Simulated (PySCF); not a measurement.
Substituent chemical shifts

Parent skeleton `[Cl:1][c:2]1[cH:3][cH:4][cH:5][cH:6][cH:7]1`; one hydrogen on atom 3 is replaced by X. Hydrogens on one atom are averaged.

Isolated molecule, averaged over atoms made equivalent by symmetry, fast rotation or ring inversion, no relativistic terms, single conformer. GIAO PBE0/pcSseg-1 shieldings; GFN2-xTB geometry; PySCF 2.14.

Scale: HCl for 35Cl; 13C, 1H vs TMS (reference shieldings calculated alike).

Parent (X = H): Cl1 238.6, C2 146.2, C3 134.9, C4 135.2, C5 131.6, C6 135.2, C7 134.9, H(C4) 7.60, H(C5) 7.47 ppm. Effects are Δδ = δ(X) − δ(H), positive for deshielding.

Problem. Order these by the shift of C4, most shielded first.
A. X = F
B. X = CH2NH2
C. X = NH2

Solution. C (-17.7 ppm), A (-12.4 ppm), B (-1.1 ppm).

Problem. Order these by the shift of C2, most shielded first.
A. X = CH2NH2
B. X = F
C. X = NH2

Solution. C (-19.7 ppm), B (-13.0 ppm), A (-1.5 ppm).

Timing: 4 timed runs behind this (PBE0/pcSseg-1 NMR shielding; inputs of 12 to 17 atoms) needed 14 to 28 s of wall time each, on one thread of Arm Neoverse V2 (where recorded). Some hosts were shared with other jobs, which can slow a run.
